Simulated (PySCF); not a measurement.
CH2F2, triplet, at the geometry of the source list (a higher spin typed on purpose: for a closed-shell molecule this is an excited state); CASSCF(2,4)/def2-SVP (PySCF).

This input is right and runs as meant.

The PySCF input:
```python
from pyscf import gto, scf, mcscf
import numpy

mol = gto.M(
    atom='''
F    -1.06190000   -0.75210000   -0.03080000
C    -0.00280000    0.07300000    0.00700000
F     1.11210000   -0.67040000   -0.10770000
H     0.01150000    0.58700000    0.97830000
H    -0.05900000    0.76250000   -0.84670000
''',
    basis='def2-svp',
    spin=2,
    verbose=3,
)

mf = scf.ROHF(mol)
mf.kernel()
mc = mcscf.CASSCF(mf, 4, 2)
mc.fix_spin_(ss=2.0)
mc.kernel()
occ = numpy.linalg.eigvalsh(mc.fcisolver.make_rdm1(mc.ci, mc.ncas, mc.nelecas))[::-1]
ss = mc.fcisolver.spin_square(mc.ci, mc.ncas, mc.nelecas)[0]
print('natural occupations', occ.round(4), ' <S^2>', round(ss, 4))
```

It converges to -237.30394 Eh.

Edit:
```diff
 mc.fix_spin_(ss=2.0)
+mc.max_cycle_macro = 1
 mc.kernel()
```

**Question.** Predict the outcome of the edited job.

**Answer.** max_cycle_macro is too small. The program accepts it and gives the same energy as the correct input, -237.30394 Eh, but only because this CASSCF stays at its ROHF start even with the default number of cycles: that energy is the ROHF energy, and the natural occupations are 1, 1, 0, 0. Where the orbitals have to relax, one macro cycle is generally not enough.

Edit:
```diff
 mf.kernel()
-mc = mcscf.CASSCF(mf, 4, 2)
+mc = mcscf.CASSCF(mf, 2, 4)
 mc.fix_spin_(ss=2.0)
```

**Question.** What does the program do after this edit?

**Answer.** The numbers of orbitals and electrons are swapped; PySCF takes orbitals first. The run stops with an error: `AssertionError`.
